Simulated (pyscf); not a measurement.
HO–SiH(OH)–F (SMILES O[SiH](O)F) + H• (SMILES [H]) -> HO–SiH•–F (SMILES O[SiH]F) + H₂O (SMILES O), a substitution at O (doublet surface; O–Si broken, H–O formed). Structures and frequencies: ωB97X-D3(BJ)/def2-SVP in PySCF. Energies in eV from the separated reactants.

Small-basis levels: PySCF, no dispersion term, spherical d functions. AM1 to PM7: differences of heats of formation from MOPAC, which are fitted to 298 K values and so differ in kind from electronic energies by zero-point and thermal terms. Open shells are spin-unrestricted. 

```json
[
 {"level": "HF/3-21G", "barrier": "2.13", "reaction energy": "+1.30"},
 {"level": "MP2/6-31G*", "barrier": "2.11", "reaction energy": "+1.20"},
 {"level": "BP86/6-31G*", "barrier": "…", "reaction energy": "+0.52"},
 {"level": "B3LYP/STO-3G", "barrier": "0.27", "reaction energy": "-0.40"},
 {"level": "B3LYP/3-21G", "barrier": "0.73", "reaction energy": "+0.85"},
 {"level": "B3LYP/6-31G*", "barrier": "1.30", "reaction energy": "+0.68"},
 {"level": "B3LYP/6-311+G**", "barrier": "1.00", "reaction energy": "+0.24"},
 {"level": "PM3", "barrier": "…", "reaction energy": "-0.05"},
 {"level": "PM7", "barrier": "-0.39", "reaction energy": "-0.33"},
 {"level": "ωB97M-D3(BJ)/def2-TZVP", "barrier": "…", "reaction energy": "+0.76"}
]
```

Problem. Some entries are withheld; supply them.

Solution. 
- BP86/6-31G*, barrier: 0.98
- PM3, barrier: -0.16
- ωB97M-D3(BJ)/def2-TZVP, barrier: 1.46

Against the last row the barrier runs from -1.85 (PM7) to +0.67 eV (HF/3-21G). At B3LYP/3-21G, PM3, PM7 this geometry lies under one side, so the entry may be no barrier of that level: it is a single point on another level's saddle. ωB97M-D3(BJ)/def2-TZVP has limits of its own. On the product side the descent ends in a bound adduct, 0.36 eV under the separated species and 1.21 eV under the saddle at ωB97X-D3(BJ)/def2-TZVP. At ωB97X-D3(BJ)/def2-TZVP the barrier from the zero used here is 1.61 eV. The same reactants also have a lower saddle, with HO–SiH(OH)–F + H• on both sides, so it gives no new products (+0.60 eV at ωB97M-D3(BJ)/def2-TZVP, against +1.46 eV here). One saddle was located; it need not be the lowest between these sides. The angle at the attacked O is 139°.
